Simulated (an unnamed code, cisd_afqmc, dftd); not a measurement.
Species: C$_{2}$H$_{2}$F, charge 0, doublet. C2H2F (SMILES [CH]=CF, doublet).
B3LYP-D3(BJ)/def2-TZVP minimum from the unnamed code:
```xyz
5

C      0.0300     0.3889     0.0008
C      1.2398    -0.0873    -0.0066
F     -1.0719    -0.3912     0.0045
H     -0.2254     1.4461     0.0047
H      2.2534     0.2654    -0.0109
```
Charge 0, spin multiplicity 2.

Property: enthalpy of formation at 298 K (by atomisation, with harmonic B3LYP-D3(BJ) thermal terms and the atoms' measured values of the G2/97 table; no spin-orbit terms), in kJ/mol. UHF or UKS for unpaired electrons; spin-orbit terms are left out. Cores are frozen in correlated methods. Rows without X2C or -DK are non-relativistic. AFQMC/CISD: phaseless, guided by CISD from CCSD amplitudes; bars are statistical, one sigma. Outlying blocks are dropped, and bars are widened where a walk drifts. Over all cases where full CI ran beside it in this data, AFQMC minus full CI had a median of +0.1 mEh and passed +0.4 mEh in a tenth of the cases. CBS(X,Y): correlation extrapolated as X^-3, Hartree-Fock from the larger set (Q,5: extrapolated as (X+1)exp(-9√X)). A bracket is a step between two methods taken in the basis named. Functionals run without relativity, which enters their misses. '+ core + X2C': CCSD(T) terms for core correlation (cc-pwCVTZ) and scalar relativity (cc-pVTZ-DK). Where a partner has so few electrons that a lower coupled-cluster level is exact, that level stands in. The UHF reference of C2H2F ([CH]=CF, doublet) is spin-contaminated (<S^2> up to 0.18 over the pure value in the sets run).

```
level                                                                                   program  enthalpy of formation at 298 K (kJ/mol)  difference against the last row
--------------------------------------------------------------------------  -------------------  ---------------------------------------  -------------------------------
PBE-D4/def2-TZVPD                                                               unnamed + dftd4                                     29.1                            -87.5
CAM-B3LYP-D3(BJ)/def2-TZVPD                                                     unnamed + dftd3                                    103.0                            -13.6
CCSD/cc-pV5Z                                                                            unnamed                                    176.2                             59.6
CCSD(T)/CBS(cc-pVQZ,cc-pV5Z) + core + X2C                                               unnamed                                    120.7                              4.1
CCSDT(Q)/cc-pVDZ                                                                        unnamed                                    286.4                            169.8
AFQMC/CISD/cc-pVDZ                                                                   cisd_afqmc                              287.1 ± 1.2                            170.5
CCSD(T)/CBS(cc-pVQZ,cc-pV5Z) + [AFQMC/CISD - CCSD(T)]/cc-pVDZ + core + X2C  unnamed + cisd_afqmc                              117.3 ± 1.2                              0.7
CCSD(T)/CBS(cc-pVQZ,cc-pV5Z) + [CCSDT(Q) - CCSD(T)]/cc-pVDZ + core + X2C                unnamed                                    116.6                              0.0
```
